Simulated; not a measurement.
Relaxed structures of C₂H₂NS (charge -1), singlet (PBE0-D4/def2-TZVPD; forces vanish, vibrations not checked; lower isomers may exist, and structures with a doubtful reference or unclear bonds are left out; Å). Basis: def2-TZVPPD; cores frozen in the correlated methods.

(1) Rank them by CCSD(T) energy, lowest first, and give each one's height above the lowest. Links in brackets join atoms within 1.22 times the sum of their covalent radii (1.1 for two metals). (To be estimated.)
A.
C₂H₂NS ([CH][C][NH][S]), total charge -1
```
6
angstrom
N 0.3415 -0.6488 0.6019
C -0.0474 0.3176 -0.1701
C -0.4380 1.3226 -0.7759
S -0.6488 -1.9282 1.2903
H -0.6277 1.6595 -1.7757
H 1.3232 -0.6962 0.8182
```
B.
C₂H₂NS ([NH][C]1[CH][S]1), total charge -1
```
6
angstrom
N -0.1846 1.2060 -0.8298
C -0.0458 0.2433 -0.0087
C 0.6084 -0.3317 1.0471
S -0.9269 -1.3213 0.3846
H -0.9973 1.0471 -1.4172
H 1.5462 -0.8434 0.8240
```
C.
C₂H₂NS ([N][C][CH2][S]), total charge -1
```
6
angstrom
N -0.2360 1.7227 -0.5023
C 0.0817 0.6816 -0.1176
C 0.5084 -0.6225 0.3634
S -0.8638 -1.7258 0.8246
H 1.1256 -1.0624 -0.4296
H 1.1770 -0.4394 1.2137
```
D.
C₂H₂NS ([CH][N][CH][S]), total charge -1
```
6
angstrom
N -0.0407 0.3790 -0.1360
C -0.4118 1.4570 -0.6329
C 0.2900 -0.6375 0.5583
S -0.7491 -1.8386 1.2073
H -0.4917 1.3657 -1.7426
H 1.3674 -0.7325 0.7199
```

T1 diagnostic: at most 0.023.

Answers

(1) By the calculation: C (0.000 eV), D (2.048 eV), B (2.350 eV), A (2.551 eV). Heights count from the lowest.

For scale, one of the runs: CCSD(T)/def2-TZVPPD, 196 basis functions, launched by `dft run in.yaml --threads 2 --pin off --events-out ev --progress --plain --max-ram 4352MiB`. The run took 79 s on 2 CPU threads of an Arm Neoverse V1 (shared host), with 2.3 GiB of host memory at its peak.
